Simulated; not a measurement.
`C=COC=O` and `O=COCF` differ in one atom or group.

PBE0-D4/def2-TZVP geometries, multiplicity 1. Each molecule was computed in one conformer, which needn't be the lowest.

```csv
property,`C=COC=O`
HOMO–LUMO gap (PBE/def2-TZVPP) / eV,4.70
HOMO–LUMO gap (ωB97M-V/def2-TZVPP) / eV,11.44
HOMO energy (PBE0/def2-TZVPP) / eV,-7.64
size of the dipole moment (B3LYP/def2-TZVPP) / D,1.72
HOMO–LUMO gap (PBE0/def2-TZVPP) / eV,6.95
LUMO energy (PBE/def2-TZVPP) / eV,-1.81
```

Q: What does the change do to each property? (Estimate.)

A: Computed: 
```tsv
property	`O=COCF`	shift
HOMO–LUMO gap (PBE/def2-TZVPP) / eV	5.45	0.75
HOMO–LUMO gap (ωB97M-V/def2-TZVPP) / eV	13.10	1.66
HOMO energy (PBE0/def2-TZVPP) / eV	-8.78	-1.14
size of the dipole moment (B3LYP/def2-TZVPP) / D	2.24	0.52
HOMO–LUMO gap (PBE0/def2-TZVPP) / eV	8.33	1.38
LUMO energy (PBE/def2-TZVPP) / eV	-1.64	0.17
```

With PBE0 the HOMO falls by 1.14 eV and the LUMO rises by 0.23 eV, so the gap widens by about 1.37 eV. PBE moves the HOMO by -0.58 eV and ωB97M-V by -1.34 eV. Dipoles are sizes alone; their direction can turn.

B3LYP here is the variant with VWN-RPA as its local correlation; programs differ in this.

Positive LUMOs are unbound, so they and the gaps depend on the basis.

Wall times of runs on species here (8 to 9 atoms): PBE0-D4/def2-TZVPP single point (2 runs), 2.2 to 3 s each; PBE0-D4/def2-TZVP vibrational analysis, 2.3 min. They ran on 2 threads of AMD EPYC 7R13 or Arm Neoverse V1. The hosts were shared, so the times are rough. The program was a development build.
